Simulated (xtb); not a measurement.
trans-ethylamine (C2H7N), singlet, at a GFN2-xTB geometry. Base run: GFN2-xTB (xtb).

Here is a job for xtb.
```
$ xtb mol.xyz --gfn 2 --chrg 0 --uhf 0 --json

# file mol.xyz
10

C      1.21347580    -0.33489211    -0.00053948
C     -0.01511352     0.57959694    -0.00065065
N     -1.29044637    -0.11469946     0.00111158
H      2.12582993     0.25587901    -0.00190763
H      1.21478843    -0.97056086     0.88382899
H      1.21344556    -0.97257980    -0.88345425
H      0.00625613     1.22117055    -0.88594093
H      0.00760037     1.22319154     0.88313798
H     -1.36186295    -0.71028181     0.82013011
H     -1.36310650    -0.71215141    -0.81643455
```

The base run was repeated with changes; each row names its change, and settings that it needs were set with it.

```tsv
change	ΔE vs base (eV)	SCF cycles	dipole (D)
base	0.00	9	1.52
charge = 1; multiplicity = 2	14.16	13	-
charge = 2; multiplicity = 1	35.40	23	-
charge = 1; multiplicity = 4	27.02	11	-
charge = 0; multiplicity = 5	26.87	12	1.42
charge = 0; multiplicity = 3	12.12	10	0.93
charge = -1; multiplicity = 2	5.15	10	-
```

All states are at the same geometry, so the differences are vertical. In GFN-xTB differences between charges lack an empirical shift and aren't ionisation energies, and spin states lack spin polarisation.
